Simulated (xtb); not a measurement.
# GFN-FF run of singlet C4H6F+

We compute a geometry optimisation of singlet C4H6F+. 

Program for the calculation: xtb 6.7.1.

7 further runs of the same task are left out: 7 set aside as unsound or not needed.

**1. The structure to begin with**

C4H6F+: 11 atoms, total charge +1, spin state singlet. SMILES of the parent species: `[CH2]C(=C)CF`. Geometry: relaxed at GFN2-xTB. This is one conformer, not always the lowest. That shape belongs to the parent species and isn't relaxed for this state. The run starts from this shape.

Bond lengths: C1–C2 1.377 Å, C2–C3 1.374 Å, C2–C4 1.512 Å, C4–F5 1.372 Å, C1–H6 1.074 Å, C1–H7 1.073 Å, C3–H8 1.074 Å, C3–H9 1.074 Å, C4–H10 1.095 Å, C4–H11 1.098 Å. Some angles: C1–C2–C3 123.1°, C1–C2–C4 117.6°, C3–C2–C4 119.3°, C2–C4–F5 112.2°, C2–C1–H6 121.7°, C2–C1–H7 120.7°, C2–C3–H8 121.3°, C2–C3–H9 120.7°, C2–C4–H10 111.2°, C2–C4–H11 110.6°.

**2. A structure relaxation at GFN-FF**

File mol.json:

```json
{"schema_name": "qcschema_molecule", "schema_version": 2, "symbols": ["C", "C", "C", "C", "F", "H", "H", "H", "H", "H", "H"], "geometry": [1.01780649, 2.23017918, 1.42725345, -0.2035802, 0.29341778, 0.19063557, -2.78961371, 0.07199857, 0.10363258, 1.41185218, -1.689812, -1.08184931, 0.1124954, -2.98198782, -2.91548836, 3.04274252, 2.36828037, 1.45397418, -0.03537567, 3.65450356, 2.41446527, -3.68415336, -1.46219449, -0.87885493, -3.97777901, 1.45550486, 0.99512978, 3.05612178, -0.83597704, -2.00431912, 2.04948357, -3.10387516, 0.29543978], "molecular_charge": 1, "molecular_multiplicity": 1}
```

Command:

```
$ xtb mol.json --opt --gff --json > out.txt 2> xtb.err
```

Log:

```text
* xtb version 6.7.1
[...]
   *** GEOMETRY OPTIMIZATION CONVERGED AFTER 15 ITERATIONS ***
[...]
         ::                     SUMMARY                     ::
         :::::::::::::::::::::::::::::::::::::::::::::::::::::
         :: total energy              -0.369165579402 Eh    ::
         :: gradient norm              0.000769431109 Eh/a0 ::
         ::.................................................::
         :: bond energy               -1.821132284558 Eh    ::
         :: angle energy               0.000761266693 Eh    ::
         :: torsion energy             0.000663068169 Eh    ::
         :: repulsion energy           0.093469989649 Eh    ::
         :: electrostat energy         1.361803336945 Eh    ::
         :: dispersion energy         -0.003876946667 Eh    ::
         :: HB energy                 -0.000000070903 Eh    ::
         :: XB energy                  0.000000000000 Eh    ::
         :: bonded atm energy         -0.000853938729 Eh    ::
         :: external energy            0.000000000000 Eh    ::
         :: add. restraining           0.000000000000 Eh    ::
         :: total charge               1.000000000000 e     ::
[...]
molecular dipole:
                 x           y           z       tot (Debye)
 q only:        0.092       0.770       0.577       2.456
           -------------------------------------------------
          |                Geometry Summary                 |
[...]
          | TOTAL ENERGY               -0.369165579402 Eh   |
          | GRADIENT NORM               0.000769431109 Eh/α |
           -------------------------------------------------
########################################################################
[WARNING] Runtime exception occurred
-1- gfnff_setup: Could not read topology file.
########################################################################
[...]
```

Standard error:

```text
normal termination of xtb
```

Wall time 0.051 s (1 thread of Intel Xeon Platinum 8259CL at 2.50GHz (Skylake/Cascade Lake), shared host).

Step by step:

```
step  energy from the first frame kept (eV)
   0                                 0.0000
   1                                -0.0302
   2                                -0.0459
   3                                -0.0468
   4                                -0.0477
   5                                -0.0481
   6                                -0.0487
   7                                -0.0494
   8                                -0.0500
   9                                -0.0508
  10                                -0.0516
  11                                -0.0522
  12                                -0.0521
  13                                -0.0526
  14                                -0.0527
```

After the run. Bond lengths: C1–C2 1.370 Å, C2–C3 1.369 Å, C2–C4 1.503 Å, C4–F5 1.329 Å, C1–H6 1.073 Å, C1–H7 1.073 Å, C3–H8 1.075 Å, C3–H9 1.074 Å, C4–H10 1.101 Å, C4–H11 1.101 Å. Some angles: C1–C2–C3 121.5°, C1–C2–C4 120.3°, C3–C2–C4 118.1°, C2–C4–F5 111.0°, C2–C1–H6 121.5°, C2–C1–H7 121.4°, C2–C3–H8 120.2°, C2–C3–H9 121.9°, C2–C4–H10 111.4°, C2–C4–H11 111.3°.

**3. Summary of results**

At GFN-FF:

```
                      quantity          value
steric energy (arbitrary zero)    -0.36917 Eh
             dispersion energy  -10.18 kJ/mol
```

In words: At the final geometry: Bond lengths: C1–C2 1.370 Å, C2–C3 1.369 Å, C2–C4 1.503 Å, C4–F5 1.329 Å, C1–H6 1.073 Å, C1–H7 1.073 Å, C3–H8 1.075 Å, C3–H9 1.074 Å, C4–H10 1.101 Å, C4–H11 1.101 Å. Some angles: C1–C2–C3 121.5°, C1–C2–C4 120.3°, C3–C2–C4 118.1°, C2–C4–F5 111.0°, C2–C1–H6 121.5°, C2–C1–H7 121.4°, C2–C3–H8 120.2°, C2–C3–H9 121.9°, C2–C4–H10 111.4°, C2–C4–H11 111.3°. The optimisation took 15 steps and changed the energy by -0.053 eV.
